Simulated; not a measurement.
Input file:

```yaml
crystal:
  periodic: [false, false, false]
  atoms:
    - {symbol: Si, position_ang: [0.000000, -0.111728, 0.610756]}
    - {symbol: O, position_ang: [0.000000, 0.168926, -1.022750]}
    - {symbol: H, position_ang: [0.000000, 1.373413, 0.985265]}
    - {symbol: H, position_ang: [0.000000, -0.941615, -1.769036]}
basis:
  gaussian: {orbitals: cc-pVDZ}
correlation: {method: fic_mrcisd_q, electrons: outside_noble_gas, active_space: {window: {electrons: 2, orbitals: 2}}}
```

```sh
$ dft run in.yaml --threads 1 --pin off --events-out ev --progress --plain --max-ram 5120MiB --backend cpu
```

(1) Roughly how long does this take on 1 thread of AMD EPYC 7R13, shared host, and how much host memory?

```
403 factors; integrals over basis functions are off by at most 1.1e-3 eV
mean field evaluation 1: about -9926.0429 eV, gradient 3.3e1 eV
mean field evaluation 2: about -9926.0464 eV, gradient 3.3e1 eV
mean field evaluation 4: about -9928.4910 eV, gradient 2.2e0 eV
mean field evaluation 8: about -9928.5293 eV, gradient 1.0e-3 eV
mean field -9928.52929179 eV, -364.8667216745 hartree, gradient 1.3e-6 eV, S^2 0.000000; 0 other end points of the search recorded, 0 dependent functions left out; unrestricted orbitals would lower it
reference -9928.52929179 eV, -364.8667216745 hartree; 12, 12 occupied and 30, 30 virtual orbitals, 403 factors
state -9929.60971876 eV, -364.9064266334 hartree
contracted CI cycle   1: correlation 0.00000000 eV, 0.0000000000 hartree, residual 2.63e1 eV
contracted CI cycle   2: correlation -6.60524647 eV, -0.2427383306 hartree, residual 4.58e0 eV
contracted CI cycle   3: correlation -6.88870880 eV, -0.2531553790 hartree, residual 1.29e0 eV
contracted CI cycle   4: correlation -6.91257602 eV, -0.2540324831 hartree, residual 3.54e-1 eV
contracted CI cycle   5: correlation -6.91495496 eV, -0.2541199075 hartree, residual 1.46e-1 eV
contracted CI cycle   6: correlation -6.91528626 eV, -0.2541320829 hartree, residual 5.32e-2 eV
contracted CI cycle   7: correlation -6.91533571 eV, -0.2541338998 hartree, residual 2.19e-2 eV
contracted CI cycle   8: correlation -6.91534380 eV, -0.2541341974 hartree, residual 8.17e-3 eV
contracted CI cycle   9: correlation -6.91534514 eV, -0.2541342465 hartree, residual 3.55e-3 eV
contracted CI cycle  10: correlation -6.91534538 eV, -0.2541342555 hartree, residual 1.47e-3 eV
contracted CI cycle  11: correlation -6.91534543 eV, -0.2541342571 hartree, residual 6.71e-4 eV
state -9929.60971876 eV, -364.9064266334 hartree; corrected -9937.23200241 eV, -365.1865403910 hartree
state -9929.04616688 eV, -364.8857164836 hartree
contracted CI cycle   1: correlation 0.00000000 eV, 0.0000000000 hartree, residual 2.74e1 eV
contracted CI cycle   2: correlation -7.04757960 eV, -0.2589937734 hartree, residual 4.50e0 eV
contracted CI cycle   3: correlation -7.35006249 eV, -0.2701098146 hartree, residual 1.40e0 eV
contracted CI cycle   4: correlation -7.38019894 eV, -0.2712173086 hartree, residual 4.63e-1 eV
contracted CI cycle   5: correlation -7.38425947 eV, -0.2713665302 hartree, residual 1.82e-1 eV
contracted CI cycle   6: correlation -7.38486105 eV, -0.2713886379 hartree, residual 6.08e-2 eV
contracted CI cycle   7: correlation -7.38493011 eV, -0.2713911760 hartree, residual 2.29e-2 eV
contracted CI cycle   8: correlation -7.38493885 eV, -0.2713914971 hartree, residual 6.90e-3 eV
contracted CI cycle   9: correlation -7.38493973 eV, -0.2713915293 hartree, residual 2.35e-3 eV
contracted CI cycle  10: correlation -7.38493982 eV, -0.2713915326 hartree, residual 7.48e-4 eV
state -9929.04616688 eV, -364.8857164836 hartree; corrected -9937.20847000 eV, -365.1856755905 hartree
state -9929.60971876 eV, -364.9064266334 hartree; corrected -9937.23200241 eV, -365.1865403910 hartree
Total energy: -9937.23200241 eV, -365.1865403910 hartree
```

For the same geometry and basis RCCSDTQ lies 147.7 meV lower.

Answers

(1) 1.1 s wall and 0.17 GiB.
